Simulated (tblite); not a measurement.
Compound: C4H11P.
Bonds: C1–C2, C2–P3, P3–C4, P3–C5. Hydrogens: H6, H7, H8 on C1; H9, H10 on C2; H11, H12, H13 on C4; H14, H15, H16 on C5.

Computed with GFN2-xTB (tblite), gas phase: L-BFGS steps from a force-field or distance-geometry start until the largest atomic force falls under 0.01 eV/Å.

Step 3: E = -453.9372 eV
```
atom  x, y, z in Å  |  force x, y, z in eV/Å
C1      2.2044   -0.2591   -0.0740   -0.008  -0.038  -0.020
C2      0.7892   -0.8229   -0.0997   -0.090   0.077   0.027
P3     -0.3951    0.2250    0.9060    0.002  -0.015  -0.019
C4     -0.6437    1.6290   -0.2855   -0.005  -0.043  -0.017
C5     -1.9616   -0.7139    0.5570    0.092   0.008   0.014
H6      2.8682   -0.9215   -0.6251    0.086   0.009  -0.012
H7      2.5722   -0.1705    0.9462   -0.052  -0.030   0.009
H8      2.2476    0.7267   -0.5315   -0.039  -0.003  -0.026
H9      0.4407   -0.9210   -1.1337   -0.051   0.057   0.050
H10     0.7894   -1.8214    0.3475   -0.022   0.027   0.022
H11    -1.4660    2.2496    0.0674    0.021  -0.024   0.037
H12     0.2565    2.2412   -0.3133   -0.030  -0.028   0.019
H13    -0.8727    1.2776   -1.2908    0.017  -0.058  -0.003
H14    -2.1052   -0.8858   -0.5073    0.010   0.024  -0.061
H15    -1.9261   -1.6721    1.0723    0.041   0.004   0.004
H16    -2.8055   -0.1519    0.9531    0.028   0.034  -0.026
```

Step 4: E = -453.9388 eV
```
atom  x, y, z in Å  |  force x, y, z in eV/Å
C1      2.2047   -0.2604   -0.0750   -0.032  -0.009  -0.013
C2      0.7881   -0.8209   -0.0994   -0.074   0.031   0.045
P3     -0.3960    0.2265    0.9098    0.032  -0.031  -0.106
C4     -0.6442    1.6274   -0.2866   -0.008  -0.032   0.015
C5     -1.9596   -0.7144    0.5564    0.062   0.028  -0.012
H6      2.8713   -0.9208   -0.6252    0.064   0.001  -0.011
H7      2.5697   -0.1718    0.9459   -0.036  -0.024   0.014
H8      2.2458    0.7257   -0.5322   -0.025  -0.002  -0.023
H9      0.4383   -0.9190   -1.1333   -0.051   0.061   0.068
H10     0.7884   -1.8200    0.3486   -0.027   0.044   0.007
H11    -1.4650    2.2486    0.0696    0.016  -0.029   0.009
H12     0.2556    2.2404   -0.3123   -0.026  -0.032   0.007
H13    -0.8723    1.2748   -1.2926    0.017  -0.045   0.034
H14    -2.1051   -0.8848   -0.5095    0.031   0.024  -0.008
H15    -1.9242   -1.6716    1.0727    0.034  -0.006  -0.001
H16    -2.8032   -0.1508    0.9517    0.023   0.021  -0.023
```

Step 5: E = -453.9404 eV
```
atom  x, y, z in Å  |  force x, y, z in eV/Å
C1      2.2045   -0.2619   -0.0763   -0.038   0.017  -0.004
C2      0.7857   -0.8184   -0.0983   -0.017  -0.019   0.033
P3     -0.3963    0.2277    0.9121    0.050  -0.028  -0.130
C4     -0.6448    1.6250   -0.2875   -0.005  -0.016   0.036
C5     -1.9565   -0.7144    0.5554    0.016   0.030  -0.029
H6      2.8758   -0.9199   -0.6255    0.015   0.003   0.001
H7      2.5662   -0.1737    0.9459   -0.021  -0.015   0.008
H8      2.2433    0.7246   -0.5333   -0.009  -0.004  -0.015
H9      0.4346   -0.9157   -1.1316   -0.056   0.056   0.065
H10     0.7867   -1.8177    0.3498   -0.036   0.042   0.000
H11    -1.4637    2.2470    0.0719    0.001  -0.032  -0.016
H12     0.2542    2.2389   -0.3110   -0.013  -0.029  -0.007
H13    -0.8715    1.2710   -1.2939    0.013  -0.029   0.059
H14    -2.1043   -0.8831   -0.5118    0.051   0.020   0.035
H15    -1.9214   -1.6711    1.0729    0.027  -0.003  -0.015
H16    -2.8001   -0.1493    0.9498    0.023   0.007  -0.020
```

Step 6: E = -453.9416 eV
```
atom  x, y, z in Å  |  force x, y, z in eV/Å
C1      2.2037   -0.2631   -0.0774   -0.023   0.028   0.004
C2      0.7836   -0.8165   -0.0970    0.037  -0.046   0.002
P3     -0.3957    0.2283    0.9119    0.047  -0.015  -0.082
C4     -0.6453    1.6227   -0.2877    0.002   0.001   0.036
C5     -1.9537   -0.7141    0.5543   -0.012   0.020  -0.026
H6      2.8796   -0.9189   -0.6256   -0.033   0.009   0.014
H7      2.5629   -0.1756    0.9459   -0.010  -0.004   0.000
H8      2.2411    0.7236   -0.5346    0.001  -0.004  -0.007
H9      0.4304   -0.9118   -1.1290   -0.059   0.042   0.039
H10     0.7846   -1.8151    0.3509   -0.040   0.017   0.002
H11    -1.4626    2.2451    0.0737   -0.018  -0.029  -0.028
H12     0.2528    2.2371   -0.3101    0.006  -0.019  -0.017
H13    -0.8706    1.2672   -1.2938    0.004  -0.019   0.060
H14    -2.1027   -0.8814   -0.5133    0.059   0.011   0.043
H15    -1.9186   -1.6706    1.0728    0.020   0.006  -0.027
H16    -2.7970   -0.1478    0.9478    0.020   0.001  -0.013
```

Problem. Estimate the geometry and energy of step 7. (The exact step hangs on the optimiser's Hessian estimate; all steps are aligned on step 6, rigid shifts and turns removed.)

Solution. E = -453.9424 eV, largest force 0.072 eV/Å
```
atom  x, y, z in Å  |  force x, y, z in eV/Å
C1      2.2028   -0.2635   -0.0780   -0.003   0.025   0.009
C2      0.7827   -0.8158   -0.0962    0.054  -0.043  -0.022
P3     -0.3945    0.2283    0.9103    0.032  -0.002  -0.003
C4     -0.6455    1.6211   -0.2873    0.009   0.011   0.023
C5     -1.9517   -0.7135    0.5532   -0.013   0.010  -0.011
H6      2.8816   -0.9180   -0.6254   -0.057   0.010   0.019
H7      2.5603   -0.1769    0.9460   -0.002   0.007  -0.003
H8      2.2395    0.7229   -0.5357    0.006   0.001  -0.001
H9      0.4263   -0.9084   -1.1265   -0.055   0.024   0.004
H10     0.7823   -1.8132    0.3518   -0.036  -0.015   0.007
H11    -1.4623    2.2432    0.0744   -0.032  -0.022  -0.028
H12     0.2520    2.2355   -0.3098    0.022  -0.006  -0.021
H13    -0.8699    1.2642   -1.2926   -0.004  -0.015   0.042
H14    -2.1005   -0.8801   -0.5138    0.055   0.002   0.022
H15    -1.9162   -1.6701    1.0721    0.014   0.010  -0.031
H16    -2.7946   -0.1467    0.9461    0.012   0.002  -0.006
```

The energy changes by -0.0008 eV. The first-order estimate −F·Δx gives -0.0012 eV and the mean of the old and new forces, exact on a quadratic surface, -0.0008 eV. The step makes an angle of 57° with the force vector and moves no atom by more than 0.006 Å.

The cost below is that of the whole relaxation. On Intel Xeon 6975P-C, one thread, shared host, this took under 0.1 s of wall time.
